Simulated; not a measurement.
System: 1T (CdI2-type) TiTe₂. Method: HSE06-D3(BJ) (PAW).

Rigid layers of the crystal as relaxed at this level are moved apart or together:

```tsv
run	k mesh	layer repeat (Å)	energy against free layers (meV/Å²)	gap on the mesh (eV)
1	12×12×6	6.3	-54.73	0.000
2	12×12×6	6.5	-52.58	0.000
3	12×12×6	6.9	-45.18	0.000
4	12×12×6	7.5	-32.31	0.000
5	12×12×4	9.5	-7.96	0.000
```

The lowest energy of these points lies at a layer repeat of 6.30 Å, the short end of the scan, so the points don't bracket the minimum and 6.30 Å isn't the equilibrium repeat.

Spin–orbit coupling is not included.

Note: exact exchange on metals is sensitive to the k mesh and can open a false gap.
